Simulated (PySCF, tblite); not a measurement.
Breaking a bond: SMILES FC(F)(F)F (CF4). The C1–F5 bond (C1 also carries F, F, F; F5 carries nothing else) is stretched with both fragments frozen at the PBE0/def2-TZVP optimised geometry.

- RKS-M06-2X = restricted M06-2X/cc-pVDZ (PySCF 2.14.0)
- GFN2-xTB, 300 K electronic temperature (tblite)
- RHF/cc-pVDZ (PySCF)

Energies are in eV, each relative to the lowest point of its own curve near equilibrium.

| R / Å | RKS-M06-2X | GFN2-xTB | RHF |
|---|---|---|---|
| 0.98 | 5.950 | 5.263 | 5.521 |
| 1.05 | 3.128 | 2.643 | 2.788 |
| 1.12 | (withheld) | 1.158 | 1.194 |
| 1.19 | (withheld) | 0.386 | 0.356 |
| 1.24 | 0.176 | 0.118 | 0.075 |
| 1.27 | 0.064 | (withheld) | 0.002 |
| 1.32 | 0.000 | 0.000 | 0.000 |
| 1.37 | 0.053 | 0.053 | 0.116 |
| 1.41 | 0.158 | 0.142 | 0.271 |
| 1.43 | 0.227 | (withheld) | 0.365 |
| 1.53 | 0.690 | 0.556 | 0.950 |
| 1.62 | (withheld) | 0.940 | 1.573 |
| 1.76 | 2.089 | 1.564 | 2.599 |
| 1.99 | 3.510 | 2.538 | 4.216 |
| 2.20 | 4.647 | 3.311 | (withheld) |
| 2.35 | 5.345 | 3.769 | 6.314 |
| 2.61 | 6.351 | 4.365 | 7.514 |
| 2.92 | 7.270 | 4.793 | 8.671 |
| 3.21 | 7.905 | 4.997 | 9.522 |
| 3.55 | 8.437 | 5.090 | 10.270 |
| 3.96 | 8.854 | — | 10.883 |
| 4.67 | 9.235 | — | 11.480 |

Problem. What belongs in the gaps?

Solution. 
- 1.12, RKS-M06-2X: 1.445
- 1.19, RKS-M06-2X: 0.519
- 1.27, GFN2-xTB: 0.037
- 1.43, GFN2-xTB: 0.198
- 1.62, RKS-M06-2X: 1.208
- 2.20, RHF: 5.508

A dash means that the run gave no value there, or that the column was ended at a point which the program doubted or which failed a test of continuity chosen for this set; such a test can also cut sound points.

At the longest distance RKS-M06-2X leaves fractional charges on the fragments, a sign of delocalisation error or of the restricted form. The restricted form behind RKS-M06-2X, RHF keeps the bonding electrons paired and can't separate into open-shell fragments.
